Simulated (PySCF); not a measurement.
Molecule: `C/C=C/CNC`, C5H11N.

Atom-mapped SMILES (the numbers label the heavy atoms): `[CH3:1]/[CH:2]=[CH:3]/[CH2:4][NH:5][CH3:6]`. Hydrogens are named by the atom that carries them.

Geometry PBE0-D3(BJ)/def2-SVP throughout; GIAO in PySCF 2.14, gas phase, one conformer, non-relativistic; equivalent atoms averaged; functional PBE0.

Question: How do the absolute shieldings σ depend on the basis set? (a selection of nuclei; ppm; last column core-seconds on shared hosts with different chips, so compare them loosely)

Answer: 
```tsv
basis set	functions	C2	C3	C1	N5	H(C2)	H(C4)	H(C6)	H(C1)	H(N5)	core-s
STO-3G	41	124.6	125.8	211.3	285.7	27.61	30.41	31.16	31.20	33.72	4.5
6-31G	76	73.8	73.5	179.1	230.5	26.83	29.36	30.05	30.83	33.19	8.6
6-31G*	106	71.5	70.2	174.5	229.9	26.45	28.89	29.59	30.36	32.46	12
def2-SVP	139	66.4	64.9	174.8	232.7	25.93	28.43	29.10	29.79	32.16	16
pcSseg-1	157	49.4	48.2	163.2	219.3	25.67	28.22	28.79	29.51	31.81	24
6-311+G(2d,p)	228	53.2	50.8	166.5	215.6	25.72	28.39	29.02	29.77	31.84	36
def2-TZVP	252	51.8	49.7	166.0	218.6	25.69	28.34	29.01	29.75	31.93	43
```

Question: Which nucleus among those listed moves most, in ppm?

Answer: C3 (alkene CH): from 48.2 ppm with pcSseg-1 to 125.8 ppm with STO-3G. The smallest spread is 1.68 ppm, at H(C1). Proton shifts span only some 12 ppm, so a few tenths of a ppm matter as much there as several ppm in carbon.

Question: Taking the largest basis, def2-TZVP (252 functions), as the yardstick, rank the others by their worst heavy-atom deviation.

Answer: pcSseg-1 2.8 ppm (157 functions), 6-311+G(2d,p) 3.0 ppm (228 functions), def2-SVP 15.2 ppm (139 functions), 6-31G* 20.5 ppm (106 functions), 6-31G 23.8 ppm (76 functions), STO-3G 76.0 ppm (41 functions).

A small basis that lands close on one nucleus may do so by chance; judge by the trend and by all nuclei.
